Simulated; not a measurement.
Reaction: C2H4F2 (SMILES CC(F)F) → CH3 (SMILES [CH3], doublet) + CHF2 (SMILES F[CH]F, doublet) (the C-C bond breaks)
Each species at its own B3LYP-D3(BJ)/def2-TZVP minimum.

Quantity: bond dissociation energy (enthalpy at 298 K, B3LYP-D3(BJ) rigid-rotor harmonic-oscillator terms), in kJ/mol. Open shells are spin-unrestricted; no spin-orbit coupling. CBS(X,Y): correlation extrapolated as X^-3, Hartree-Fock from the larger set (Q,5: extrapolated as (X+1)exp(-9√X)). A bracket is a step between two methods taken in the basis named. Functionals run without relativity, which enters their misses. Double hybrids freeze cores in their MP2 part. '+ core + X2C': CCSD(T) terms for core correlation (cc-pwCVTZ) and scalar relativity (cc-pVTZ-DK).

CCSD(T)/CBS(cc-pVQZ,cc-pV5Z) + [CCSDT(Q) - CCSD(T)]/cc-pVDZ + core + X2C gives 407.2 kJ/mol.

### Question
What does PBE/def2-TZVPD give here, and how do the other levels compare?

### Answer
PBE gives 388.9 kJ/mol, 18.3 kJ/mol below it. Differences of the others: r2SCAN/def2-TZVPD -37.0; B3LYP/def2-TZVPD -32.1; PBE0/def2-TZVPD -18.7; wB97M-V/def2-TZVPD 1.3; B2PLYP/def2-TZVPD -19.4; CCSD(T)/CBS(cc-pVQZ,cc-pV5Z) + core + X2C 0.5 kJ/mol. Nearer than PBE: wB97M-V/def2-TZVPD, CCSD(T)/CBS(cc-pVQZ,cc-pV5Z) + core + X2C.
